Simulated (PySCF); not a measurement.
Consider mercaptoacetaldehyde, `O=CCS` (C2H4OS). Numbering: `[O:1]=[CH:2][CH2:3][SH:4]`

Energies: ωB97X-D3(BJ)/ma-def2-TZVP (PySCF, density fitting, integration grid level 2) on PBE0-D3(BJ)/ma-def2-SVP structures. Thermal corrections: PBE0-D3(BJ)/ma-def2-SVP frequencies, unscaled, ideal gas at 298.15 K and 1 bar, quasi-RRHO entropy.

Task: What are the vertical and the adiabatic ionisation energy for forming the radical cation?

Result: 9.86 eV vertical and 9.60 eV adiabatic, the latter with zero-point energy.

Task: Where does the unpaired spin of the relaxed radical cation sit?

Result: S4 (thiol sulfur) 0.63, O1 (carbonyl oxygen) 0.24 (intrinsic atomic orbital populations).

Task: What oxidation potential follows in dichloromethane (IEF-PCM), given that Fc+/Fc comes at 4.70 V absolute with this functional and basis?

Result: In the gas phase ΔG of oxidation is 9.585 eV, and solvation is -24.6 kJ/mol for the parent and -254.3 kJ/mol for the product, so the absolute potential is 7.20 V, or 2.50 V against Fc+/Fc. Fc+/Fc in dichloromethane, 4.70 V, is ωB97X-D3(BJ)/ma-def2-TZVP on PBE0-D3(BJ)/def2-SVP structures with GFN2-xTB thermal terms. Benchmark calculations put it near 5.0 V in acetonitrile and DMSO, so it is about 0.3 V low, and the value against it can read up to that much too high. The solvent is electrostatics only, on gas-phase structures; the absolute scale refers to an electron at rest in vacuum.

Task: How far is −ε(HOMO) from the vertical value by ΔSCF?

Result: −ε(HOMO) = 9.75 eV, which is 0.11 eV below the ΔSCF value.

Cost: a run of the PySCF calculation behind this (8 atoms in its input) needed 9.6 min (wall time) on one thread of Arm Neoverse V1, with a peak memory of 0.65 GiB. The host was shared, so the time is rough.
